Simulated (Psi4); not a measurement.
# S2F2 (Difluorodisulfane): MP2/pcseg-3 (density fitting, density fitting for correlation, sweep point 4), part 2 of 2

Psi4 1.11. The steps go on from the part before.

## (3) The doublet cation at the same level

calc.dat

```
memory 1.6 GB

molecule m {
  1 2
  F     -3.41537761    -0.41893338    -1.18648344
  S     -0.86766775     1.52215550    -1.17854659
  S      1.99475710    -0.57358857    -0.41158235
  F      2.28826936    -0.52961464     2.77661239
  units bohr
  symmetry c1
}

set {
  reference uhf
  puream true
  scf_type df
  num_frozen_docc 12
  maxiter 150
}

energy("mp2/pcseg-3")
```

Run with:

```console
$ psi4 calc.dat calc.out -n 1
```

calc.out:

```text
Psi4 1.11 release

   => Loading Basis Set <=

    Name: PCSEG-3
    Role: ORBITAL
    Keyword: BASIS

         ---------------------------------------------------------
                                   SCF
                              UHF Reference
                        1 Threads,   1525 MiB Core
         ---------------------------------------------------------

  ==> Geometry <==

    Molecular point group: c1
    Full point group: C1

    Geometry (in Bohr), charge = 1, multiplicity = 2:

       Center              X                  Y                   Z               Mass
    ------------   -----------------  -----------------  -----------------  -----------------
         F           -3.558814807385    -0.539657699879    -0.984113292953    18.998403162730
         S           -1.011104947385     1.401431180121    -0.976176442953    31.972071174400
         S            1.851319902615    -0.694312889879    -0.209212202953    31.972071174400
         F            2.144832162615    -0.650338959879     2.978982537047    18.998403162730

  Running in c1 symmetry.

  Rotational constants: A =      0.34392  B =      0.08999  C =      0.08386 [cm^-1]
  Rotational constants: A =  10310.58077  B =   2697.93654  C =   2514.01825 [MHz]
  Nuclear repulsion =  224.834004836040720

  Charge       = 1
  Multiplicity = 2
  Electrons    = 49
  Nalpha       = 25
  Nbeta        = 24

  ==> Algorithm <==

  SCF Algorithm Type is DF.
  DIIS enabled.
  MOM disabled.
  Fractional occupation disabled.
  Guess Type is SAD.
  Energy threshold   = 1.00e-08
  Density threshold  = 1.00e-08
  Integral threshold = 1.00e-12

  ==> Primary Basis <==

  Basis Set: PCSEG-3
    Blend: PCSEG-3
    Number of shells: 68
    Number of basis functions: 248
    Number of Cartesian functions: 312
    Spherical Harmonics?: true
    Max angular momentum: 4

   => Loading Basis Set <=

    Name: (PCSEG-3 AUX)
    Role: JKFIT
    Keyword: DF_BASIS_SCF

  ==> Integral Setup <==

  DFHelper Memory: AOs need 0.187 GiB; user supplied 1.118 GiB.
  SCF_SUBTYPE=INCORE selected. In-core MEM_DF algorithm will be used.
  Using in-core AOs.

  ==> MemDFJK: Density-Fitted J/K Matrices <==

    J tasked:                   Yes
    K tasked:                   Yes
    wK tasked:                   No
    Memory [MiB]:              1144
    Algorithm:                 Core
    Schwarz Cutoff:           1E-12
    Mask sparsity (%):       8.1100
    Fitting Condition:        1E-10

   => Auxiliary Basis Set <=

  Basis Set: (PCSEG-3 AUX)
    Blend: DEF2-UNIVERSAL-JKFIT
    Number of shells: 126
    Number of basis functions: 410
    Number of Cartesian functions: 496
    Spherical Harmonics?: true
    Max angular momentum: 4

  Minimum eigenvalue in the overlap matrix is 9.1254765287E-04.
  Reciprocal condition number of the overlap matrix is 1.5769361089E-04.
    Using symmetric orthogonalization.

  ==> Pre-Iterations <==

  SCF Guess: Superposition of Atomic Densities via on-the-fly atomic UHF (no occupation information).

   -------------------------
    Irrep   Nso     Nmo
   -------------------------
     A        248     248
   -------------------------
    Total     248     248
   -------------------------

  ==> Iterations <==

                           Total Energy        Delta E     RMS |[F,P]|

   @DF-UHF iter SAD:  -993.36971715386994   -9.93370e+02   0.00000e+00
   @DF-UHF iter   1:  -993.44727773623356   -7.75606e-02   2.18126e-03 ADIIS/DIIS
   @DF-UHF iter   2:  -993.54908843618409   -1.01811e-01   1.73980e-03 ADIIS/DIIS
   @DF-UHF iter   3:  -993.61085100437310   -6.17626e-02   3.21356e-04 ADIIS/DIIS
   @DF-UHF iter   4:  -993.61658308501956   -5.73208e-03   1.38297e-04 ADIIS/DIIS
   @DF-UHF iter   5:  -993.61868322208898   -2.10014e-03   6.74044e-05 DIIS
   @DF-UHF iter   6:  -993.61946165958864   -7.78437e-04   3.28046e-05 DIIS
   @DF-UHF iter   7:  -993.61968199246314   -2.20333e-04   1.47421e-05 DIIS
   @DF-UHF iter   8:  -993.61973588823287   -5.38958e-05   8.69648e-06 DIIS
   @DF-UHF iter   9:  -993.61975691012719   -2.10219e-05   6.47752e-06 DIIS
   @DF-UHF iter  10:  -993.61977499178261   -1.80817e-05   4.61378e-06 DIIS
   @DF-UHF iter  11:  -993.61978377904779   -8.78727e-06   3.12458e-06 DIIS
   @DF-UHF iter  12:  -993.61978778142509   -4.00238e-06   1.92593e-06 DIIS
   @DF-UHF iter  13:  -993.61978907689956   -1.29547e-06   1.13963e-06 DIIS
   @DF-UHF iter  14:  -993.61978948219553   -4.05296e-07   8.51569e-07 DIIS
   @DF-UHF iter  15:  -993.61978970761004   -2.25415e-07   7.43682e-07 DIIS
   @DF-UHF iter  16:  -993.61978995564641   -2.48036e-07   7.69124e-07 DIIS
   @DF-UHF iter  17:  -993.61978993606192    1.95845e-08   7.66637e-07 DIIS
   @DF-UHF iter  18:  -993.61978982447101    1.11591e-07   7.20305e-07 DIIS
   @DF-UHF iter  19:  -993.61978954068559    2.83785e-07   5.29598e-07 DIIS
   @DF-UHF iter  20:  -993.61978929763495    2.43051e-07   2.06566e-07 DIIS
   @DF-UHF iter  21:  -993.61978928026338    1.73716e-08   1.07922e-07 DIIS
   @DF-UHF iter  22:  -993.61978928122903   -9.65656e-10   7.11465e-08 DIIS
   @DF-UHF iter  23:  -993.61978928224619   -1.01716e-09   4.89877e-08 DIIS
   @DF-UHF iter  24:  -993.61978928287749   -6.31303e-10   2.74323e-08 DIIS
   @DF-UHF iter  25:  -993.61978928305166   -1.74168e-10   1.64313e-08 DIIS
   @DF-UHF iter  26:  -993.61978928311771   -6.60521e-11   1.09657e-08 DIIS
   @DF-UHF iter  27:  -993.61978928315523   -3.75167e-11   7.95606e-09 DIIS
  Energy and wave function converged.

  ==> Post-Iterations <==

   @Spin Contamination Metric:   1.129078099E-01
   @S^2 Expected:                7.500000000E-01
   @S^2 Observed:                8.629078099E-01
   @S   Expected:                5.000000000E-01
   @S   Observed:                5.000000000E-01

    Orbital Energies [Eh]
    ---------------------

    Alpha Occupied:

       1A    -92.359584     2A    -92.359179     3A    -26.578972
       4A    -26.578862     5A     -9.386618     6A     -9.386085
       7A     -7.075866     8A     -7.075430     9A     -7.063687
      10A     -7.062819    11A     -7.061848    12A     -7.061457
      13A     -1.856070    14A     -1.851864    15A     -1.417168
      16A     -1.181010    17A     -0.988862    18A     -0.955725
      19A     -0.953384    20A     -0.932315    21A     -0.924407
      22A     -0.894986    23A     -0.790434    24A     -0.759349
      25A     -0.733838

    Alpha Virtual:

      26A     -0.203260    27A     -0.180765    28A     -0.142512
      29A     -0.018577    30A     -0.012041    31A     -0.002069
      32A      0.011069    33A      0.024381    34A      0.063884
      35A      0.070201    36A      0.088387    37A      0.100779
      38A      0.122251    39A      0.136555    40A      0.155087
      41A      0.194624    42A      0.223419    43A      0.226324
      44A      0.242317    45A      0.249790    46A      0.303483
      47A      0.322657    48A      0.395633    49A      0.455998
      50A      0.477655    51A      0.494159    52A      0.581695
      53A      0.620959    54A      0.633415    55A      0.651308
      56A      0.690912    57A      0.714308    58A      0.776848
      59A      0.800747    60A      0.811617    61A      0.889728
      62A      0.894339    63A      0.953959    64A      0.958409
      65A      1.015232    66A      1.016734    67A      1.025361
      68A      1.029193    69A      1.056772    70A      1.078947
      71A      1.081620    72A      1.137221    73A      1.145397
      74A      1.162631    75A      1.186983    76A      1.197305
      77A      1.239152    78A      1.278231    79A      1.286148
      80A      1.312556    81A      1.315277    82A      1.347811
      83A      1.356130    84A      1.394401    85A      1.449924
      86A      1.535227    87A      1.538538    88A      1.603713
      89A      1.630553    90A      1.726498    91A      1.781010
      92A      1.847500    93A      1.874884    94A      1.940276
      95A      1.960518    96A      2.004917    97A      2.110547
      98A      2.153892    99A      2.239021   100A      2.244334
     101A      2.405785   102A      2.616191   103A      2.832395
     104A      2.838373   105A      2.864437   106A      2.931681
     107A      2.943739   108A      2.960290   109A      2.988291
     110A      3.025128   111A      3.029282   112A      3.033947
     113A      3.035457   114A      3.082758   115A      3.107681
     116A      3.128087   117A      3.224897   118A      3.259583
     119A      3.262421   120A      3.306179   121A      3.350125
     122A      3.416342   123A      3.478676   124A      3.488702
     125A      3.519570   126A      3.567344   127A      3.598709
     128A      3.630876   129A      3.667467   130A      3.686828
     131A      3.688213   132A      3.761589   133A      3.850998
     134A      3.869882   135A      3.873521   136A      3.885181
     137A      3.925804   138A      3.949204   139A      4.026498
     140A      4.035030   141A      4.199631   142A      4.237757
     143A      4.254874   144A      4.261670   145A      4.337869
     146A      4.380874   147A      4.389569   148A      4.393377
     149A      4.406736   150A      4.428059   151A      4.452257
     152A      4.468972   153A      4.500700   154A      4.531115
     155A      4.580761   156A      4.650376   157A      4.696185
     158A      4.921501   159A      4.935551   160A      5.010544
     161A      5.012787   162A      5.020570   163A      5.086133
     164A      5.159142   165A      5.200924   166A      5.288670
     167A      5.374862   168A      5.477054   169A      5.503797
     170A      5.520061   171A      5.688464   172A      5.701608
     173A      5.728475   174A      5.797082   175A      5.804367
     176A      5.827371   177A      6.078537   178A      6.175163
     179A      6.235036   180A      6.384565   181A      6.520616
     182A      6.597928   183A      8.477145   184A      8.479764
     185A      8.480233   186A      8.480959   187A      8.497830
     188A      8.497929   189A      8.498074   190A      8.498188
     191A      8.566752   192A      8.570943   193A      8.576692
     194A      8.586704   195A      8.619804   196A      8.621986
     197A      8.671672   198A      8.672222   199A      8.687794
     200A      8.691852   201A      8.777197   202A      8.784497
     203A      8.805228   204A      8.820599   205A      9.012211
     206A      9.024113   207A      9.073760   208A      9.116943
     209A      9.529911   210A      9.561273   211A     11.802286
     212A     11.803470   213A     11.804612   214A     11.807998
     215A     11.893696   216A     11.897990   217A     11.905697
     218A     11.906048   219A     12.334952   220A     12.338080
     221A     12.369677   222A     12.376319   223A     12.673216
     224A     12.714951   225A     19.765708   226A     19.960403
     227A     19.967990   228A     19.979104   229A     19.988225
     230A     20.004893   231A     20.032180   232A     20.069973
     233A     20.085067   234A     20.592083   235A     20.836615
     236A     22.234375   237A     27.465734   238A     27.470134
     239A     27.476458   240A     27.490589   241A     27.554914
     242A     27.557588   243A     27.575761   244A     27.611123
     245A     27.829430   246A     27.832195   247A     56.883969
     248A     56.926469

    Beta Occupied:

       1A    -92.354008     2A    -92.353631     3A    -26.573642
       4A    -26.573495     5A     -9.380445     6A     -9.379934
       7A     -7.063223     8A     -7.062784     9A     -7.061271
      10A     -7.060633    11A     -7.048259    12A     -7.047932
      13A     -1.839843    14A     -1.835862    15A     -1.377554
      16A     -1.130668    17A     -0.970270    18A     -0.939727
      19A     -0.926690    20A     -0.908498    21A     -0.906280
      22A     -0.854197    23A     -0.779012    24A     -0.665333

    Beta Virtual:

      25A     -0.349498    26A     -0.182199    27A     -0.154297
      28A     -0.119325    29A     -0.009961    30A     -0.007922
      31A      0.005528    32A      0.016110    33A      0.032695
      34A      0.071996    35A      0.075496    36A      0.094087
      37A      0.105155    38A      0.142941    39A      0.144374
      40A      0.167886    41A      0.198997    42A      0.234629
      43A      0.238467    44A      0.252465    45A      0.257600
      46A      0.325001    47A      0.350880    48A      0.408372
      49A      0.470807    50A      0.494133    51A      0.505104
      52A      0.583415    53A      0.631695    54A      0.654505
      55A      0.657947    56A      0.702049    57A      0.731869
      58A      0.786358    59A      0.808714    60A      0.816338
      61A      0.891178    62A      0.898060    63A      0.958083
      64A      0.961123    65A      1.019371    66A      1.019423
      67A      1.029028    68A      1.036080    69A      1.061925
      70A      1.081508    71A      1.093507    72A      1.147205
      73A      1.150795    74A      1.167173    75A      1.202493
      76A      1.203347    77A      1.256292    78A      1.297222
      79A      1.298059    80A      1.320000    81A      1.323725
      82A      1.358717    83A      1.360641    84A      1.407054
      85A      1.458738    86A      1.551197    87A      1.552437
      88A      1.611871    89A      1.640982    90A      1.730519
      91A      1.793804    92A      1.861003    93A      1.887369
      94A      1.949549    95A      1.967056    96A      2.015135
      97A      2.117944    98A      2.161976    99A      2.247986
     100A      2.252699   101A      2.413470   102A      2.626360
     103A      2.845320   104A      2.850073   105A      2.867982
     106A      2.939400   107A      2.954545   108A      2.967852
     109A      2.991721   110A      3.030604   111A      3.033448
     112A      3.051984   113A      3.052597   114A      3.088715
     115A      3.113391   116A      3.130860   117A      3.231668
     118A      3.266808   119A      3.269360   120A      3.312535
     121A      3.359500   122A      3.422939   123A      3.480822
     124A      3.492213   125A      3.525764   126A      3.576129
     127A      3.608892   128A      3.637089   129A      3.670276
     130A      3.694143   131A      3.696313   132A      3.764728
     133A      3.853306   134A      3.871599   135A      3.877132
     136A      3.887285   137A      3.930054   138A      3.953219
     139A      4.032727   140A      4.041124   141A      4.202203
     142A      4.242091   143A      4.258778   144A      4.266360
     145A      4.343144   146A      4.390685   147A      4.396162
     148A      4.400280   149A      4.409020   150A      4.433253
     151A      4.459091   152A      4.477721   153A      4.504215
     154A      4.538339   155A      4.586498   156A      4.655721
     157A      4.702749   158A      4.925046   159A      4.937148
     160A      5.013588   161A      5.017290   162A      5.024836
     163A      5.086430   164A      5.164579   165A      5.204057
     166A      5.295033   167A      5.385252   168A      5.486365
     169A      5.510242   170A      5.527341   171A      5.696978
     172A      5.703916   173A      5.732740   174A      5.799373
     175A      5.808916   176A      5.832421   177A      6.081789
     178A      6.176689   179A      6.236361   180A      6.386446
     181A      6.522402   182A      6.600163   183A      8.478400
     184A      8.480989   185A      8.481637   186A      8.482245
     187A      8.498326   188A      8.498425   189A      8.498569
     190A      8.498679   191A      8.567947   192A      8.572157
     193A      8.578017   194A      8.587912   195A      8.622424
     196A      8.624609   197A      8.674884   198A      8.675455
     199A      8.690564   200A      8.694237   201A      8.783505
     202A      8.790394   203A      8.811433   204A      8.826040
     205A      9.019598   206A      9.031924   207A      9.077386
     208A      9.120451   209A      9.535874   210A      9.566689
     211A     11.805383   212A     11.806619   213A     11.808018
     214A     11.810876   215A     11.896857   216A     11.901578
     217A     11.909029   218A     11.909357   219A     12.339481
     220A     12.342651   221A     12.372388   222A     12.379035
     223A     12.676857   224A     12.718573   225A     19.769491
     226A     19.967474   227A     19.973302   228A     19.985415
     229A     19.996288   230A     20.010173   231A     20.039366
     232A     20.075948   233A     20.086627   234A     20.592833
     235A     20.843074   236A     22.243018   237A     27.468996
     238A     27.473260   239A     27.480015   240A     27.493163
     241A     27.559155   242A     27.562229   243A     27.578175
     244A     27.613089   245A     27.833268   246A     27.835713
     247A     56.886862   248A     56.929368

    Final Occupation by Irrep:
              A
    DOCC [    24 ]
    SOCC [     1 ]
    NA   [    25 ]
    NB   [    24 ]

  @DF-UHF Final Energy:  -993.61978928315523

   => Energetics <=

    Nuclear Repulsion Energy =            224.8340048360407195
    One-Electron Energy =               -1811.5245784957505748
    Two-Electron Energy =                 593.0707843765545704
    Total Energy =                       -993.6197892831552281

  UHF NO Occupations:
  HONO-2 :   23  A 1.9973449
  HONO-1 :   24  A 1.9517517
  HONO-0 :   25  A 1.0000000
  LUNO+0 :   26  A 0.0482483
  LUNO+1 :   27  A 0.0026551
  LUNO+2 :   28  A 0.0025122
  LUNO+3 :   29  A 0.0022668

Computation Completed

Properties will be evaluated at   0.000000,   0.000000,   0.000000 [a0]

Properties computed using the SCF density matrix

 Multipole Moments:

 ------------------------------------------------------------------------------------
     Multipole            Electronic (a.u.)      Nuclear  (a.u.)        Total (a.u.)
 ------------------------------------------------------------------------------------

 L = 1.  Multiply by 2.5417464519 to convert [e a0] to [Debye]
 Dipole X            :         -0.1329276            0.7175955            0.5846679
 Dipole Y            :         -0.1158115            0.6039227            0.4881112
 Dipole Z            :          0.1916203           -1.0123951           -0.8207748
 Magnitude           :                                                    1.1197144

 ------------------------------------------------------------------------------------

	total time  =          7 seconds =       0.12 minutes

  //>>>>>>>>>>>>>>>>>>>>>>>>>>>>>>>>>>>//
  //               DFMP2               //
  //<<<<<<<<<<<<<<<<<<<<<<<<<<<<<<<<<<<//

   => Loading Basis Set <=

    Name: (PCSEG-3 AUX)
    Role: RIFIT
    Keyword: DF_BASIS_MP2

	 --------------------------------------------------------
	                          DF-MP2
	      2nd-Order Density-Fitted Moller-Plesset Theory
	              UMP2 Wavefunction,   1 Threads

	 --------------------------------------------------------

	 --------------------------------------------------------
	                 NBF =   248, NAUX =   616
	 --------------------------------------------------------
	   CLASS    FOCC     OCC    AOCC    AVIR     VIR    FVIR
	   ALPHA      12      25      13     223     223       0
	    BETA      12      24      12     224     224       0
	 --------------------------------------------------------

	-----------------------------------------------------------
	 ==================> DF-MP2 Energies <====================
	-----------------------------------------------------------
	 Reference Energy          =    -993.6197892831552281 [Eh]
	 Singles Energy            =      -0.0000000000000000 [Eh]
	 Same-Spin Energy          =      -0.2274900392517143 [Eh]
	 Opposite-Spin Energy      =      -0.6738511994138163 [Eh]
	 Correlation Energy        =      -0.9013412386655306 [Eh]
	 Total Energy              =    -994.5211305218207372 [Eh]
	-----------------------------------------------------------
	 ================> DF-SCS-MP2 Energies <==================
	-----------------------------------------------------------
	 SCS Same-Spin Scale       =       0.3333333333333333 [-]
	 SCS Opposite-Spin Scale   =       1.2000000000000000 [-]
	 SCS Same-Spin Energy      =      -0.0758300130839048 [Eh]
	 SCS Opposite-Spin Energy  =      -0.8086214392965796 [Eh]
	 SCS Correlation Energy    =      -0.8844514523804844 [Eh]
	 SCS Total Energy          =    -994.5042407355357454 [Eh]
	-----------------------------------------------------------

	total time  =          1 seconds =       0.02 minutes

    Psi4 run time: 0:00:08.17
```

It took 9 s on 1 thread of AMD EPYC 9R45 (Zen 5), shared host; peak memory 0.57 GiB.

## (4) What came out

What follows sums up all 2 parts.

Level: MP2/pcseg-3 (density fitting, density fitting for correlation, sweep point 4), 12 core orbitals frozen.

```
                                                                  quantity          value
                                                singlet S2F2: total energy  -994.93826 Eh
                         singlet S2F2: HOMO energy (Hartree–Fock orbitals)      -11.92 eV
                         singlet S2F2: LUMO energy (Hartree–Fock orbitals)        1.60 eV
                       singlet S2F2: HOMO–LUMO gap (Hartree–Fock orbitals)       13.51 eV
                singlet S2F2: correlation energy (12 core orbitals frozen)     -925.7 mEh
                                              doublet cation: total energy  -994.52113 Eh
doublet cation: HOMO energy (Hartree–Fock orbitals) (highest over α and β)      -18.10 eV
 doublet cation: LUMO energy (Hartree–Fock orbitals) (lowest over α and β)       -9.51 eV
              doublet cation: correlation energy (12 core orbitals frozen)     -901.3 mEh
                         doublet cation: ⟨S²⟩ of the reference determinant          0.863
                        vertical ionisation energy (to the doublet cation)      11.351 eV
```

What this shows: The vertical ionisation energy comes to 11.35 eV (1095 kJ/mol). ⟨S²⟩ (doublet cation) is 0.86 where a pure doublet has 0.75: the reference is spin-contaminated.
